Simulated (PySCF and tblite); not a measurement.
Values are calculated unless marked as measured or tabulated.
System: C4H9NO, numbered as in [CH3:1][N:2]1[CH2:3][CH2:4][O:5][CH2:6]1.

The path came from a restrained scan, a climbing-image band and a saddle search at GFN2-xTB; energies are PBE0/pcSseg-1 + D3(BJ), IEF-PCM acetone//GFN2-xTB, thermal terms GFN2-xTB. Rate constants are transition-state-theory values, counting equivalent paths, without tunnelling. (PySCF 2.14 with density fitting, tblite 0.8.)

**Question.** Estimate the barrier and the room-temperature rate of the inversion of the 5-membered ring (2–3–4–5–6).

**Answer.** The electronic barrier is 2.7 kcal/mol and ΔG‡(298 K) 2.8 kcal/mol, over a C1 saddle (between envelope and twist) with an imaginary mode of 60i cm⁻¹ (GFN2-xTB). With 1 equivalent path, k is 5.8×10¹⁰ s⁻¹, a mean lifetime of the start of 17 ps against this motion. The end lies 0.1 kcal/mol below the start in free energy.

The calculation behind this (15 atoms in its input) took 54 s of wall time on one thread of Arm Neoverse V1, with a peak memory of 0.82 GiB. The host was shared with other jobs, which can slow a run.
